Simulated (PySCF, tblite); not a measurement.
# H7NF4, a solvent cluster as drawn: NMR shifts, interaction energy, spin-spin couplings and core binding energies, part 2 of 4

tblite 0.8.0 and PySCF 2.14.0. Atoms count from 0, parts from 1. Earlier steps stand in the parts before.

## 5. Counterpoise and decomposition: wB97M-D3(BJ)/def2-SVPD

What the job is given:

```
{"job": {"kind": "inter", "xc": "wB97M-D3(BJ)", "basis": "def2-SVPD", "pairs": false}, "charge": 0, "multiplicity": 1, "parts": [{"atoms": "0-3", "charge": 0, "multiplicity": 1}, {"atoms": "4-5", "charge": 0, "multiplicity": 1}, {"atoms": "6-7", "charge": 0, "multiplicity": 1}, {"atoms": "8-9", "charge": 0, "multiplicity": 1}, {"atoms": "10-11", "charge": 0, "multiplicity": 1}]}
N      0.564290     0.388220    -0.495613
H      0.467006     1.279524    -0.000990
H     -0.309022    -0.132786    -0.485493
H      1.348344    -0.170079    -0.104087
F      1.655393     1.320125    -2.594238
H      0.872492     0.662169    -1.486197
F      2.907139    -0.878611    -0.134738
H      3.301177    -0.515764    -0.949917
F      1.008004     3.089660    -1.046270
H      1.345941     2.559073    -1.772644
F      3.620246     0.152226    -2.191340
H      2.802812     0.708596    -2.448239
```

Level: wB97M-D3(BJ)/def2-SVPD interaction energy, counterpoise and uncorrected, gas phase.

Output:

```text
part 1, own basis, geometry of the cluster
coarse grid: 12536 points
cycle   1  E = -56.5081131602  dE = -1.647e-01  |g| = 2.734e-01  |ddm| = 1.820e+00
cycle   2  E = -56.5155116910  dE = -7.399e-03  |g| = 2.389e-01  |ddm| = 7.437e-01
cycle   3  E = -56.5271518842  dE = -1.164e-02  |g| = 1.904e-02  |ddm| = 2.286e-01
cycle   4  E = -56.5272560574  dE = -1.042e-04  |g| = 4.689e-03  |ddm| = 3.594e-02
cycle   5  E = -56.5272667926  dE = -1.074e-05  |g| = 7.179e-04  |ddm| = 2.035e-02
cycle   6  E = -56.5272671896  dE = -3.970e-07  |g| = 9.329e-05  |ddm| = 5.858e-03
final grid: 27112 points
cycle   7  E = -56.5272670029  dE = -1.072e-08  |g| = 3.541e-05  |ddm| = 1.946e-03
cycle   8  E = -56.5272670044  dE = -1.408e-09  |g| = 1.488e-05  |ddm| = 5.942e-04
cycle   9  E = -56.5272670046  dE = -2.688e-10  |g| = 9.464e-06  |ddm| = 2.545e-04
converged SCF energy = -56.5272670046

part 2, own basis, geometry of the cluster
coarse grid: 7776 points
cycle   1  E = -100.1702858073  dE = -2.301e-01  |g| = 5.911e-01  |ddm| = 7.359e-01
cycle   2  E = -100.0379503577  dE =  1.323e-01  |g| = 1.137e+00  |ddm| = 9.164e-01
cycle   3  E = -100.2651489125  dE = -2.272e-01  |g| = 6.413e-02  |ddm| = 5.032e-01
cycle   4  E = -100.2659217484  dE = -7.728e-04  |g| = 2.512e-02  |ddm| = 3.960e-02
cycle   5  E = -100.2660604845  dE = -1.387e-04  |g| = 2.511e-03  |ddm| = 1.587e-02
cycle   6  E = -100.2660640200  dE = -3.535e-06  |g| = 4.856e-04  |ddm| = 3.183e-03
final grid: 16976 points
cycle   7  E = -100.2660349529  dE = -1.878e-07  |g| = 3.563e-04  |ddm| = 7.754e-04
cycle   8  E = -100.2660349595  dE = -6.620e-09  |g| = 4.336e-04  |ddm| = 4.030e-04
cycle   9  E = -100.2660349935  dE = -3.398e-08  |g| = 6.903e-05  |ddm| = 2.348e-04
cycle  10  E = -100.2660349958  dE = -2.249e-09  |g| = 9.109e-06  |ddm| = 8.898e-05
cycle  11  E = -100.2660349958  dE = -3.737e-11  |g| = 6.449e-07  |ddm| = 1.236e-05
converged SCF energy = -100.2660349958

part 3, own basis, geometry of the cluster
coarse grid: 7776 points
cycle   1  E = -100.3516098175  dE = -1.482e-01  |g| = 4.174e-01  |ddm| = 9.137e-01
cycle   2  E = -100.3552930191  dE = -3.683e-03  |g| = 4.452e-01  |ddm| = 4.684e-01
cycle   3  E = -100.3852306787  dE = -2.994e-02  |g| = 2.601e-02  |ddm| = 2.156e-01
cycle   4  E = -100.3853248628  dE = -9.418e-05  |g| = 4.307e-03  |ddm| = 1.691e-02
cycle   5  E = -100.3853290835  dE = -4.221e-06  |g| = 4.296e-04  |ddm| = 6.111e-03
final grid: 16976 points
cycle   6  E = -100.3852311713  dE = -5.697e-08  |g| = 1.508e-04  |ddm| = 1.109e-03
cycle   7  E = -100.3852311747  dE = -3.455e-09  |g| = 1.461e-04  |ddm| = 3.361e-04
cycle   8  E = -100.3852311780  dE = -3.270e-09  |g| = 1.656e-05  |ddm| = 6.949e-05
cycle   9  E = -100.3852311782  dE = -1.456e-10  |g| = 2.466e-06  |ddm| = 5.330e-05
converged SCF energy = -100.3852311782

part 4, own basis, geometry of the cluster
coarse grid: 7776 points
cycle   1  E = -100.3534729788  dE = -1.384e-01  |g| = 4.150e-01  |ddm| = 9.244e-01
cycle   2  E = -100.3577009324  dE = -4.228e-03  |g| = 4.365e-01  |ddm| = 4.629e-01
cycle   3  E = -100.3863599133  dE = -2.866e-02  |g| = 2.606e-02  |ddm| = 2.123e-01
cycle   4  E = -100.3864543871  dE = -9.447e-05  |g| = 4.123e-03  |ddm| = 1.686e-02
cycle   5  E = -100.3864582952  dE = -3.908e-06  |g| = 4.078e-04  |ddm| = 6.044e-03
final grid: 16976 points
cycle   6  E = -100.3864642801  dE = -5.329e-08  |g| = 1.933e-04  |ddm| = 1.113e-03
cycle   7  E = -100.3864642828  dE = -2.705e-09  |g| = 1.983e-04  |ddm| = 3.761e-04
cycle   8  E = -100.3864642888  dE = -5.948e-09  |g| = 1.415e-05  |ddm| = 9.099e-05
cycle   9  E = -100.3864642889  dE = -1.186e-10  |g| = 1.484e-06  |ddm| = 5.701e-05
converged SCF energy = -100.3864642889

part 5, own basis, geometry of the cluster
coarse grid: 7776 points
cycle   1  E = -100.3430290271  dE = -1.757e-01  |g| = 4.262e-01  |ddm| = 8.829e-01
cycle   2  E = -100.3445696284  dE = -1.541e-03  |g| = 4.764e-01  |ddm| = 4.881e-01
cycle   3  E = -100.3792935934  dE = -3.472e-02  |g| = 2.571e-02  |ddm| = 2.277e-01
cycle   4  E = -100.3793864737  dE = -9.288e-05  |g| = 5.016e-03  |ddm| = 1.708e-02
cycle   5  E = -100.3793921770  dE = -5.703e-06  |g| = 5.223e-04  |ddm| = 6.365e-03
final grid: 16976 points
cycle   6  E = -100.3793978228  dE = -1.104e-07  |g| = 2.386e-04  |ddm| = 1.154e-03
cycle   7  E = -100.3793978309  dE = -8.141e-09  |g| = 2.441e-04  |ddm| = 4.127e-04
cycle   8  E = -100.3793978403  dE = -9.321e-09  |g| = 2.634e-05  |ddm| = 1.126e-04
cycle   9  E = -100.3793978408  dE = -4.983e-10  |g| = 2.570e-06  |ddm| = 6.774e-05
converged SCF energy = -100.3793978408

part 1, own basis, relaxed alone
coarse grid: 12536 points
cycle   1  E = -56.5082396373  dE = -1.347e-01  |g| = 2.821e-01  |ddm| = 1.839e+00
cycle   2  E = -56.5166652245  dE = -8.426e-03  |g| = 2.423e-01  |ddm| = 7.838e-01
cycle   3  E = -56.5285966437  dE = -1.193e-02  |g| = 2.054e-02  |ddm| = 2.405e-01
cycle   4  E = -56.5287069165  dE = -1.103e-04  |g| = 4.766e-03  |ddm| = 3.583e-02
cycle   5  E = -56.5287174568  dE = -1.054e-05  |g| = 6.281e-04  |ddm| = 2.006e-02
cycle   6  E = -56.5287177727  dE = -3.159e-07  |g| = 9.163e-05  |ddm| = 5.382e-03
final grid: 27112 points
cycle   7  E = -56.5287108885  dE = -9.321e-09  |g| = 3.641e-05  |ddm| = 5.124e-04
cycle   8  E = -56.5287108898  dE = -1.280e-09  |g| = 1.934e-05  |ddm| = 2.605e-04
cycle   9  E = -56.5287108900  dE = -2.214e-10  |g| = 1.195e-05  |ddm| = 8.395e-05
converged SCF energy = -56.5287108900

part 2, own basis, relaxed alone
coarse grid: 7776 points
cycle   1  E = -100.3567343206  dE = -1.078e-01  |g| = 4.096e-01  |ddm| = 9.580e-01
cycle   2  E = -100.3622225318  dE = -5.488e-03  |g| = 4.150e-01  |ddm| = 4.493e-01
cycle   3  E = -100.3878322443  dE = -2.561e-02  |g| = 2.595e-02  |ddm| = 2.040e-01
cycle   4  E = -100.3879264360  dE = -9.419e-05  |g| = 3.708e-03  |ddm| = 1.672e-02
cycle   5  E = -100.3879297849  dE = -3.349e-06  |g| = 3.669e-04  |ddm| = 5.868e-03
final grid: 16976 points
cycle   6  E = -100.3879299829  dE = -3.916e-08  |g| = 1.771e-04  |ddm| = 1.075e-03
cycle   7  E = -100.3879299847  dE = -1.800e-09  |g| = 1.796e-04  |ddm| = 3.589e-04
cycle   8  E = -100.3879299895  dE = -4.815e-09  |g| = 1.023e-05  |ddm| = 8.319e-05
cycle   9  E = -100.3879299895  dE = -5.518e-11  |g| = 1.017e-06  |ddm| = 5.382e-05
converged SCF energy = -100.3879299895

part 3, own basis, relaxed alone: E = -100.3879299895 (as before)

part 4, own basis, relaxed alone: E = -100.3879299895 (as before)

part 5, own basis, relaxed alone: E = -100.3879299895 (as before)

cluster
final grid: 95016 points
cycle   1  E = -458.1297101190  dE = -3.069e-01  |g| = 2.489e-01  |ddm| = 2.373e+00
cycle   2  E = -458.1518257425  dE = -2.212e-02  |g| = 1.606e-01  |ddm| = 5.988e-01
cycle   3  E = -458.1564388542  dE = -4.613e-03  |g| = 6.607e-02  |ddm| = 1.704e-01
cycle   4  E = -458.1576399410  dE = -1.201e-03  |g| = 1.798e-02  |ddm| = 1.026e-01
cycle   5  E = -458.1577250447  dE = -8.510e-05  |g| = 7.037e-03  |ddm| = 2.901e-02
cycle   6  E = -458.1577342753  dE = -9.231e-06  |g| = 1.348e-03  |ddm| = 7.736e-03
cycle   7  E = -458.1577349549  dE = -6.797e-07  |g| = 2.325e-04  |ddm| = 5.711e-03
cycle   8  E = -458.1577349730  dE = -1.810e-08  |g| = 1.040e-04  |ddm| = 1.168e-03
cycle   9  E = -458.1577349758  dE = -2.819e-09  |g| = 2.974e-05  |ddm| = 3.897e-04
cycle  10  E = -458.1577349761  dE = -2.560e-10  |g| = 9.026e-06  |ddm| = 1.440e-04
converged SCF energy = -458.1577349761

part 1 in the basis of the cluster
final grid: 95016 points
cycle   1  E = -56.5295279100  dE = -2.261e-03  |g| = 1.026e-02  |ddm| = 1.502e+00
cycle   2  E = -56.5295889443  dE = -6.103e-05  |g| = 2.074e-03  |ddm| = 3.027e-01
cycle   3  E = -56.5295922341  dE = -3.290e-06  |g| = 1.280e-03  |ddm| = 7.873e-02
cycle   4  E = -56.5295926093  dE = -3.752e-07  |g| = 1.814e-04  |ddm| = 6.444e-03
cycle   5  E = -56.5295926402  dE = -3.089e-08  |g| = 2.565e-05  |ddm| = 4.762e-03
cycle   6  E = -56.5295926408  dE = -6.493e-10  |g| = 5.333e-06  |ddm| = 1.935e-04
converged SCF energy = -56.5295926408

part 2 in the basis of the cluster
final grid: 95016 points
cycle   1  E = -100.2670161869  dE = -1.007e-03  |g| = 5.259e-03  |ddm| = 4.492e-01
cycle   2  E = -100.2670273628  dE = -1.118e-05  |g| = 1.818e-03  |ddm| = 5.615e-02
cycle   3  E = -100.2670273982  dE = -3.538e-08  |g| = 2.229e-03  |ddm| = 1.063e-02
cycle   4  E = -100.2670282569  dE = -8.588e-07  |g| = 7.750e-05  |ddm| = 2.040e-03
cycle   5  E = -100.2670282609  dE = -3.938e-09  |g| = 1.349e-05  |ddm| = 6.555e-04
cycle   6  E = -100.2670282611  dE = -1.912e-10  |g| = 5.630e-06  |ddm| = 6.860e-05
converged SCF energy = -100.2670282611

part 3 in the basis of the cluster
final grid: 95016 points
cycle   1  E = -100.3859767610  dE = -7.492e-04  |g| = 4.180e-03  |ddm| = 4.017e-01
cycle   2  E = -100.3859835245  dE = -6.764e-06  |g| = 8.437e-04  |ddm| = 4.047e-02
cycle   3  E = -100.3859837216  dE = -1.971e-07  |g| = 7.172e-04  |ddm| = 6.578e-03
cycle   4  E = -100.3859838029  dE = -8.133e-08  |g| = 5.966e-05  |ddm| = 6.729e-04
cycle   5  E = -100.3859838045  dE = -1.549e-09  |g| = 5.683e-06  |ddm| = 3.619e-04
cycle   6  E = -100.3859838045  dE = -2.889e-11  |g| = 1.327e-06  |ddm| = 4.544e-05
converged SCF energy = -100.3859838045

part 4 in the basis of the cluster
final grid: 95016 points
cycle   1  E = -100.3870972986  dE = -6.365e-04  |g| = 3.967e-03  |ddm| = 3.730e-01
cycle   2  E = -100.3871037041  dE = -6.406e-06  |g| = 7.131e-04  |ddm| = 4.022e-02
cycle   3  E = -100.3871038874  dE = -1.833e-07  |g| = 5.250e-04  |ddm| = 6.239e-03
cycle   4  E = -100.3871039311  dE = -4.366e-08  |g| = 5.795e-05  |ddm| = 4.910e-04
cycle   5  E = -100.3871039323  dE = -1.187e-09  |g| = 5.261e-06  |ddm| = 3.352e-04
cycle   6  E = -100.3871039323  dE = -2.343e-11  |g| = 1.415e-06  |ddm| = 3.937e-05
converged SCF energy = -100.3871039323

part 5 in the basis of the cluster
final grid: 95016 points
cycle   1  E = -100.3802465238  dE = -8.503e-04  |g| = 4.513e-03  |ddm| = 3.313e-01
cycle   2  E = -100.3802543631  dE = -7.839e-06  |g| = 9.546e-04  |ddm| = 3.295e-02
cycle   3  E = -100.3802545830  dE = -2.199e-07  |g| = 8.573e-04  |ddm| = 5.996e-03
cycle   4  E = -100.3802546994  dE = -1.163e-07  |g| = 6.401e-05  |ddm| = 7.250e-04
cycle   5  E = -100.3802547011  dE = -1.759e-09  |g| = 6.537e-06  |ddm| = 3.511e-04
cycle   6  E = -100.3802547011  dE = -3.321e-11  |g| = 1.675e-06  |ddm| = 3.364e-05
converged SCF energy = -100.3802547011

Interaction energy (kcal/mol)
  counterpoise     -134.790
  uncorrected      -138.306
  dispersion part    -4.411
  deformation        85.260
  binding           -49.530

Decomposition of the uncorrected value (kcal/mol)
  electrostatic    -136.114
  Pauli             212.368
  orbital          -210.148
  dispersion         -4.411

Charge of each part in the cluster: 0.284 -0.181 -0.024 -0.032 -0.046
```

Wall time 55 s (1 thread of Arm Neoverse V1, shared host); peak memory 0.75 GiB.

Contacts at this geometry (a selection, picked against the atoms' radii; other short pairs can be missing):

| atoms | distance (Å) | kind (by distance and angle) | angle (°) |
| --- | --- | --- | --- |
| N0···H5 | 1.07 | bonding distance | – |
| H11···F4 | 1.31 | hydrogen bond | 170 |
| H7···F10 | 1.45 | hydrogen bond | 168 |
| H9···F4 | 1.52 | hydrogen bond | 159 |
| H3···F6 | 1.71 | hydrogen bond | 154 |

The decomposition goes in steps from the parts' own densities: electrostatics between them unchanged, then the rise on making their orbitals orthogonal (called Pauli here; it holds the exchange-correlation between the parts too, so it can be small or negative at long range), then orbital relaxation, then the dispersion term. Charges of the parts share the cluster's density out in proportion to the parts' own densities.

The SCF energies in the log hold no dispersion term; the tabulated energies do.

The parts:

| part | SMILES | deformation (kcal/mol) | HOMO alone (eV) | charge in the cluster (e) |
| --- | --- | --- | --- | --- |
| 1 | N | 0.91 | -10.26 | 0.284 |
| 2 | F | 76.38 | -14.67 | -0.181 |
| 3 | F | 1.69 | -14.67 | -0.024 |
| 4 | F | 0.92 | -14.67 | -0.032 |
| 5 | F | 5.35 | -14.67 | -0.046 |

1.01 electrons are displaced on forming the cluster; the change lies nearest to F4 21 %; H5 16 %; F10 10 %; H1, H3 about 7 % each.

At this geometry H5 has moved to N0 of another part (1.07 Å), so this energy is mostly that of cutting a chemical bond between strained fragments, not an intermolecular interaction.

(Continued in part 3 of 4.)
